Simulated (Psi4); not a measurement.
# SiH3O (SMILES [O][SiH3]): UMP2/jun-cc-pVTZ (fitted SCF)

Aim: the vertical ionisation energy of SiH3O at UMP2/jun-cc-pVTZ (fitted SCF), from 2 runs. 

Program for the calculation: Psi4 1.11.

## (1) The system as given

SiH3O: 5 atoms, total charge 0, spin state doublet. As SMILES, `[O][SiH3]`. The shape is that of a GFN2-xTB optimisation.

Bond lengths: O1–Si2 1.530 Å, Si2–H3 1.490 Å, Si2–H4 1.494 Å, Si2–H5 1.496 Å. Angles: O1–Si2–H3 115.3°, O1–Si2–H4 114.5°, O1–Si2–H5 114.3°, H3–Si2–H4 104.6°, H3–Si2–H5 104.2°, H4–Si2–H5 102.6°.

## (2) A single-point energy at UMP2/jun-cc-pVTZ (fitted SCF)

File calc.dat:

```
memory 1.6 GB

molecule {
  0 2
  O     -1.416610     0.267850     0.690210
  Si    -0.065850     0.007840     0.019870
  H     -0.120650    -0.242400    -1.447490
  H      0.685890    -1.159260     0.572930
  H      0.917210     1.125960     0.164480
  symmetry c1
}

set {
  reference uhf
  scf_type df
  freeze_core true
  mp2_type conv
}

energy('mp2/jun-cc-pVTZ')
```

Command:

```bash
psi4 calc.dat calc.out -n 1
```

calc.out:

```text
[...]
  Running in c1 symmetry.
[...]
  Nuclear repulsion =   59.280886739717808
[...]
  Multiplicity = 2
[...]
  Nalpha       = 13
  Nbeta        = 12
[...]
    Number of basis functions: 124
[...]
   @DF-UHF iter   1:  -365.27121138919154   -5.26468e-01   4.87243e-03 ADIIS/DIIS
[...]
   @DF-UHF iter  34:  -365.54533810783539   -5.17844e-11   6.25677e-09 DIIS
[...]
   @S^2 Observed:                7.591222387E-01
[...]
    Orbital Energies [Eh]
    ---------------------
    Alpha Occupied:
       1A    -68.795892     2A    -20.644788     3A     -6.146998
       4A     -4.254876     5A     -4.252645     6A     -4.252212
       7A     -1.425383     8A     -0.744946     9A     -0.706837
      10A     -0.623313    11A     -0.617776    12A     -0.481223
      13A     -0.467672
    Alpha Virtual:
      14A      0.049881    15A      0.058301    16A      0.059955
      17A      0.062253    18A      0.128360    19A      0.134397
      20A      0.136922    21A      0.168667    22A      0.173410
      23A      0.184455    24A      0.223599    25A      0.227271
[...]
  @DF-UHF Final Energy:  -365.54533810783539
   => Energetics <=
    Nuclear Repulsion Energy =             59.2808867397178076
    One-Electron Energy =                -623.8081106158731473
    Two-Electron Energy =                 198.9818857683199269
    Total Energy =                       -365.5453381078353914
  UHF NO Occupations:
  HONO-2 :   11  A 1.9983031
  HONO-1 :   12  A 1.9982356
[...]
 Multipole Moments:
 ------------------------------------------------------------------------------------
     Multipole            Electronic (a.u.)      Nuclear  (a.u.)        Total (a.u.)
 ------------------------------------------------------------------------------------
 L = 1.  Multiply by 2.5417464519 to convert [e a0] to [Debye]
 Dipole X            :         -2.5719083            2.7713627            0.1994544
 Dipole Y            :          0.4852213           -0.5122806           -0.0270593
 Dipole Z            :          1.2458108           -1.3192028           -0.0733920
 Magnitude           :                                                    0.2142444
[...]
	SCS-MP2 Total Energy (a.u.)        :  -365.86974265262671
	SOS-MP2 Total Energy (a.u.)        :  -365.84869998266339
	SCSN-MP2 Total Energy (a.u.)       :  -365.65644340524159
[...]
	SOS-PI-MP2 Total Energy (a.u.)     :  -365.89926029513470
[...]
	MP2 Total Energy (a.u.)            :  -365.86126768008188
[...]
```

Run time: 16 s. Hardware: 1 thread of AMD EPYC 7B13 (Zen 3), shared host; peak memory 0.98 GiB.

## (3) The singlet cation, same level

File job.py:

```python
import psi4

psi4.set_memory('1600 MB')
psi4.set_num_threads(1)
psi4.core.set_output_file('psi4.out', False)

geom = psi4.geometry("""
1 1
O     -1.416610     0.267850     0.690210
Si    -0.065850     0.007840     0.019870
H     -0.120650    -0.242400    -1.447490
H      0.685890    -1.159260     0.572930
H      0.917210     1.125960     0.164480
units angstrom
symmetry c1
""")

options = {'reference': 'uhf', 'scf_type': 'df', 'freeze_core': True, 'mp2_type': 'conv'}
psi4.set_options(options)

energy_value = psi4.energy("mp2/jun-cc-pVTZ", molecule=geom)
print(f'mp2/jun-cc-pVTZ energy: {energy_value:.10f} Eh')
```

Command:

```bash
python job.py
```

psi4.out:

```text
[...]
  Running in c1 symmetry.
[...]
  Nuclear repulsion =   59.280886739717808
[...]
  Multiplicity = 1
[...]
  Nalpha       = 12
  Nbeta        = 12
[...]
    Number of basis functions: 124
[...]
   @DF-UHF iter   1:  -364.75771896165350   -1.29753e-02   4.54528e-03 DIIS/ADIIS
[...]
   @DF-UHF iter  45:  -365.02648444753419   -5.68434e-13   8.83939e-09 DIIS
[...]
   @S^2 Observed:               -1.421085472E-14
[...]
    Orbital Energies [Eh]
    ---------------------
    Alpha Occupied:
       1A    -69.070772     2A    -21.045975     3A     -6.427137
       4A     -4.535428     5A     -4.532620     6A     -4.530310
       7A     -1.698170     8A     -1.053050     9A     -0.959296
      10A     -0.906082    11A     -0.771068    12A     -0.717673
    Alpha Virtual:
      13A     -0.424797    14A     -0.125178    15A     -0.095222
      16A     -0.081192    17A     -0.078228    18A     -0.055517
      19A     -0.054581    20A     -0.043751    21A     -0.004277
      22A      0.001432    23A      0.009304    24A      0.054023
      25A      0.058601    26A      0.062078    27A      0.075876
[...]
  @DF-UHF Final Energy:  -365.02648444753419
   => Energetics <=
    Nuclear Repulsion Energy =             59.2808867397178076
    One-Electron Energy =                -616.1195839292954588
    Two-Electron Energy =                 191.8122127420434140
    Total Energy =                       -365.0264844475341874
  UHF NO Occupations:
  HONO-2 :   10  A 2.0000000
  HONO-1 :   11  A 2.0000000
[...]
 Multipole Moments:
 ------------------------------------------------------------------------------------
     Multipole            Electronic (a.u.)      Nuclear  (a.u.)        Total (a.u.)
 ------------------------------------------------------------------------------------
 L = 1.  Multiply by 2.5417464519 to convert [e a0] to [Debye]
 Dipole X            :         -2.0172392            2.7713627            0.7541235
 Dipole Y            :          0.6165507           -0.5122806            0.1042701
 Dipole Z            :          1.2778071           -1.3192028           -0.0413958
 Magnitude           :                                                    0.7624225
[...]
	SCS-MP2 Total Energy (a.u.)        :  -365.38354138408198
	SOS-MP2 Total Energy (a.u.)        :  -365.36113227729760
	SCSN-MP2 Total Energy (a.u.)       :  -365.14480453135553
[...]
	SOS-PI-MP2 Total Energy (a.u.)     :  -365.41690691559148
[...]
	MP2 Total Energy (a.u.)            :  -365.37258495935674
[...]
```

The script printed:

```text
mp2/jun-cc-pVTZ energy: -365.3725849594 Eh
```

Run time: 16 s. Hardware: 1 thread of AMD EPYC 7B13 (Zen 3), shared host; peak memory 0.98 GiB.

## (4) Results

At UMP2/jun-cc-pVTZ (fitted SCF), 6 core orbitals frozen:

```
                                                                 quantity          value
                                              doublet SiH3O: total energy  -365.86127 Eh
doublet SiH3O: HOMO energy (Hartree–Fock orbitals) (highest over α and β)      -12.41 eV
 doublet SiH3O: LUMO energy (Hartree–Fock orbitals) (lowest over α and β)        0.23 eV
               doublet SiH3O: correlation energy (6 core orbitals frozen)     -315.9 mEh
                         doublet SiH3O: ⟨S²⟩ of the reference determinant          0.759
                                             singlet cation: total energy  -365.37258 Eh
                      singlet cation: HOMO energy (Hartree–Fock orbitals)      -19.53 eV
                      singlet cation: LUMO energy (Hartree–Fock orbitals)      -11.56 eV
                    singlet cation: HOMO–LUMO gap (Hartree–Fock orbitals)        7.97 eV
              singlet cation: correlation energy (6 core orbitals frozen)     -346.1 mEh
                       vertical ionisation energy (to the singlet cation)      13.298 eV
```

In words: The vertical ionisation energy comes to 13.30 eV (1283 kJ/mol). Only the singlet of the ionised species was computed; a triplet could lie lower.
